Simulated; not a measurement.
## HCSi, doublet in 6-31G: errors against full CI

Geometry: a point of a breathe scan, not a stationary point.

```tsv
atom	x (Å)	y (Å)	z (Å)
Si	0.0000	0.0000	1.9244
C	0.0000	0.0000	-0.2611
H	0.0000	0.0000	-1.6633
```

Basis 6-31G. Correlated methods freeze the noble-gas cores, which leaves 9 electrons in 18 orbitals. Prefix R: restricted or restricted open-shell reference; prefix U: unrestricted. Active spaces: pair = (3e, 3o) about the gap; valence = (9e, 9o) chosen from the atoms' valence shells.

Full CI is exact within this basis and frozen core; it isn't the basis-set limit. The frozen core follows each run's orbitals, which can shift R against U totals by a few meV.

Unrestricted rows (U) aren't spin-pure: their determinants' ⟨S²⟩ exceeds S(S+1) by up to 0.95, so they mix in states of higher spin. For open shells CISD and CISDTQ are restricted-active-space CI with the open shells as a complete middle space.

- UHF ⟨S²⟩: 1.699
- T1 diagnostic (RCCSD): 0.1054
- largest doubles amplitude (RCCSD): 0.301
- T1 diagnostic (UCCSD): 0.0855

| level | E − E(full CI) (kcal/mol) | share of correlation (%) | wall time |
| --- | --- | --- | --- |
| RHF | 121.51 | 0.00 | – |
| UHF | 85.38 | 29.73 | – |
| RMP2 | 36.73 | 69.77 | – |
| UMP2 | 32.18 | 73.52 | – |
| CISD | 22.04 | 81.87 | 0.93 s |
| RCCSD | 7.58 | 93.76 | – |
| UCCSD | 6.95 | 94.28 | – |
| RCCSD(T) | 1.03 | 99.15 | 2.3 s |
| UCCSD(T) | 3.21 | 97.36 | 2.5 s |
| BCCD(T) | 2.31 | 98.10 | 2.3 s |
| UCCSDT | 0.90 | 99.26 | – |
| CISDTQ | 1.71 | 98.59 | 11 s |
| UCCSDT(Q) | -0.08 | 100.07 | 6 s |
| CASSCF (pair space) | 86.89 | 28.49 | – |
| NEVPT2 (pair space) | 25.42 | 79.08 | 0.69 s |
| MRCISD (pair space) | 11.55 | 90.50 | – |
| MRCISD+Q (pair space) | 2.64 | 97.83 | 0.81 s |
| CASSCF (valence space) | 26.50 | 78.19 | – |
| NEVPT2 (valence space) | 6.92 | 94.31 | 4 s |
| MRCISD (valence space) | 1.08 | 99.11 | – |
| MRCISD+Q (valence space) | 0.39 | 99.68 | 5.5 s |

The correlation energy at full CI, counted from RHF, is -5.269 eV. That run took 2.8 min on 1 thread of Arm Neoverse V1, shared host over 6,554,240 determinants.

Times hold each run's SCF and search for its determinant on a shared host, so for small cases they say little of a method's own cost; they ran on 1 thread of Arm Neoverse V1.

The full-CI state has the irrep B2 of C2v, in the program's axes (one component, if the state is degenerate).

Natural occupations of full CI about the gap: 1.959 1.937 1.909 1.711 0.954 0.284 0.084 0.076 0.048 0.009; effectively unpaired electrons, Σ n²(2−n)², 1.59.
